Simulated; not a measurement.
Ideal-gas functions of CH6OSi (`CO[SiH3]`) at 500 K and 1 bar, from a frequency run at PBE0-D4/def2-TZVP.

Molar mass 62.14 g/mol, point group Cs (symmetry number 1), electronic degeneracy 1, moments of inertia 14.991, 89.506, 95.451 u Å². Harmonic wavenumbers (cm⁻¹, unscaled): 97, 130, 215, 715, 723, 787, 939, 955, 978, 1154, 1182, 1216, 1482, 1495, 1497, 2200, 2205, 2259, 3011, 3070, 3122.

Use S(trans) = R[1.5 ln M + 2.5 ln T − 1.1517]; rotational temperatures θ = 24.2544 K / I; S(rot) = R[ln(√π/σ · √(T³/θAθBθC)) + 1.5]; for each mode x = 1.438777 ν̃/T, S = R[x/(eˣ − 1) − ln(1 − e⁻ˣ)] and H = RT x/(eˣ − 1); 1 cm⁻¹ = 0.0119627 kJ/mol; R = 8.31446 J/(mol·K).

Question: By hand: the entropy, in J/(mol·K).

Answer: Translation 171.1. Rotation: θ = 1.6179, 0.271, 0.2541 K, giving 103.9. Vibration, mode by mode: 18.95, 16.54, 12.44, 3.64, 3.58, 3.09, 2.19, 2.11, 2.01, 1.34, 1.26, 1.16, 0.62, 0.60, 0.60, 0.11, 0.11, 0.09, 0.01, 0.01, 0.01, in all 70.5. Electronic 0.0. Sum 345.5 J/(mol·K).

Question: By hand: H − E and G − E in kJ/mol, counted from the electronic energy.

Answer: Zero-point energy ½ × 29432 × 0.0119627 = 176.0; thermal vibration 18.3; translation, rotation and pV give 4 RT = 16.6. H − E = 210.9 kJ/mol, and G − E = 210.9 − 500 × 345.5/1000 = 38.2 kJ/mol.

Vibration gives 20 % of the entropy, 35.5 J/(mol·K) of it from the modes under 150 cm⁻¹: soft modes count most, and the harmonic formula is weakest for them.

Wall times of runs on this molecule (9 atoms): PBE0-D4/def2-TZVP relaxation, 15 s; PBE0-D4/def2-TZVP vibrational analysis, 80 s. They ran on 2 threads (processor not recorded). The program was a development build.
